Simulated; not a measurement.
`BC=O` + `COCO` → `COCOC=O` + BH₃  (substitution at a C–B bond)

Program: an electronic-structure code. Geometries: PBE0-D4/def2-TZVP. ΔE: electronic, gas phase. CBS: MP2 limit from def2 TZ/QZ plus the TZ coupled-cluster correction, frozen cores. This one scheme is used for every species. DFT in def2-TZVPP. Each species was taken in one conformer, which may not be the lowest.

```json
{"level": "r2SCAN-D4", "ΔE (kcal/mol)": "-8.5"}
{"level": "PBE0", "ΔE (kcal/mol)": "-7.9"}
{"level": "CCSD(T)/def2-TZVPP", "ΔE (kcal/mol)": "-8.8"}
{"level": "CCSD/CBS(def2)", "ΔE (kcal/mol)": "-8.4"}
```

(1) What does CCSD(T)/CBS give? (Best estimate.)

Largest T1 diagnostic among the species: 0.021, so the coupled-cluster value is less sure than usual.

## Answers

(1) Computed: -7.8 kcal/mol. The listed levels differ from it by -0.7, -0.1, -1.0, -0.6 kcal/mol.

In def2-TZVPP, CCSD(T) changes the Hartree–Fock value by +6.3 kcal/mol (the triples alone add +0.6 kcal/mol) and MP2 changes it by +5.9 kcal/mol. From PBE to PBE0 (25 % exact exchange), in def2-TZVPP and without D4, ΔE moves by −2.4 kcal/mol.

CCSD(T)/CBS has its own doubt, a few kJ/mol and more with outer-core shells, so smaller differences from it don't rank the levels.

Wall-clock times of runs on species here (4 to 12 atoms): PBE0-D4/def2-TZVPP single point (4 runs), 0.45 to 3.5 s each; PBE0-D4/def2-TZVP vibrational analysis (3 runs), 3.5 s to 3.2 min each. They ran on 2 to 4 threads of AMD EPYC 7R13 or Arm Neoverse V1 (where recorded). Some hosts were shared, so the times are rough. The program was a development build.
